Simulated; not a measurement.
**A rate constant, worked out**

An elementary step of CH4FNO, closed shell (CH₃NO ([NH][CH][OH]) + HF → CH₃NO ([NH2][CH][O]) + HF; H–O, H–F broken or loosened, H–F, N–H formed or tightened). The start structure is the complex of the reactants, bound by 0.60 eV, and the electronic barrier above it is 0.232 eV by CCSD(T) at an estimated basis limit (MP2 extrapolated from triple and quadruple zeta, plus CCSD(T) − MP2 in triple zeta). Basis: def2-TZVPP and def2-QZVPP; cores frozen in the correlated methods. Extrapolation: Hartree–Fock as exp(−7.88 √X), correlation as X^−2.97. Harmonic wavenumbers at PBE0-D4/def2-TZVP, in cm⁻¹:

Start: 181, 215, 350, 659, 765, 815, 984, 1071, 1080, 1192, 1313, 1435, 1468, 1728, 2773, 3146, 3486, 3607.

Saddle: 865i, 290, 500, 626, 681, 823, 1040, 1102, 1132, 1253, 1336, 1414, 1644, 1743, 1870, 2417, 3162, 3662.

Task: Work out the transition-state-theory rate constant at 600 K from these numbers alone (harmonic vibrations; rotation, path degeneracy and anharmonicity left out), and the Wigner tunnelling factor. Use 1 cm⁻¹ = 1.2398 × 10⁻⁴ eV and k_B = 8.617 × 10⁻⁵ eV/K.

Result: Zero-point energies, half the sums: start 26268/2 cm⁻¹ = 1.6284 eV; saddle, real modes only, 24695/2 cm⁻¹ = 1.5309 eV.
Barrier with zero-point energy: 0.232 + 1.5309 − 1.6284 = 0.1345 eV.
k_BT = 0.05170 eV, so the barrier is 2.60 k_BT.
Vibrational partition functions from the zero-point level, ln q = −Σ ln(1 − exp(−hν/k_BT)): start 3.517, saddle 2.074.
k = (k_BT/h) exp(ln q‡ − ln q) exp(−E0/k_BT), with log₁₀(k_BT/h in s⁻¹) = 13.10: log₁₀ k = 13.10 + (-1.443 − 2.60)/2.3026 = 11.34, so k ≈ 2 × 10^(11) s⁻¹.
Wigner factor: 1 + (hν‡/k_BT)²/24 = 1 + (2.07)²/24 = 1.18. A change of 1 kcal/mol (0.043 eV) in the barrier would change k by a factor of 2.3 at this temperature.

T1 diagnostic: at most 0.016.

Labels in which every atom is bracketed show which atoms are joined, not bond orders.

For scale, one of the runs: CCSD(T)/def2-TZVPP, 180 basis functions, launched by `dft run in.yaml --threads 2 --pin off --events-out ev --progress --plain --max-ram 4352MiB`. Hardware: 2 CPU threads of an Intel Xeon 6975P-C, shared host. Wall time 17 s; peak host memory 2 GiB.
